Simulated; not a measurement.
Input file:

```yaml
crystal:
  periodic: [false, false, false]
  atoms:
    - {symbol: W, position_ang: [0.000000, 0.000000, 0.000000]}
    - {symbol: H, position_ang: [0.000000, 0.000000, 1.885000]}
basis:
  gaussian: {orbitals: def2-TZVP}
magnetization: {spin_polarized: true, initial_magnetization: 3}
hamiltonian: {xc: {name: PBE}}
output: {orbitals: {seedname: orbitals}}
```

```sh
$ dft run in.yaml --threads 1 --pin off --events-out ev --progress --plain --max-ram 4160MiB --backend cpu
```

The program prints:

```
368 factors; their error is unknown
mean field evaluation 1: about -1836.1454 eV, gradient 1.4e1 eV
mean field evaluation 2: about -1834.7427 eV, gradient 2.2e1 eV
mean field evaluation 4: about -1837.5069 eV, gradient 1.7e0 eV
mean field evaluation 8: about -1837.5265 eV, gradient 3.2e-2 eV
mean field evaluation 16: about -1837.5220 eV, gradient 2.2e-4 eV
mean field evaluation 32: about -1837.8078 eV, gradient 4.0e-5 eV
mean field evaluation 64: about -1837.7949 eV, gradient 2.6e-2 eV
mean field evaluation 96: about -1835.4709 eV, gradient 8.2e0 eV
mean field evaluation 128: about -1836.5831 eV, gradient 6.6e-5 eV
mean field evaluation 160: about -1836.6312 eV, gradient 5.6e-1 eV
mean field evaluation 192: about -1837.2714 eV, gradient 4.2e0 eV
mean field -1837.80781189 eV, -67.5381913762 hartree, gradient 8.2e-6 eV, S^2 4.531098; 16 other end points of the search recorded, 0 dependent functions left out
reference -1837.80784430 eV, -67.5381925671 hartree; 9, 6 occupied and 37, 40 virtual orbitals, 368 factors
Total energy: -1837.80784430 eV, -67.5381925671 hartree
```

Ran on 1 thread of AMD EPYC 7R13, shared host: 11 s wall, 0.14 GiB peak host memory.
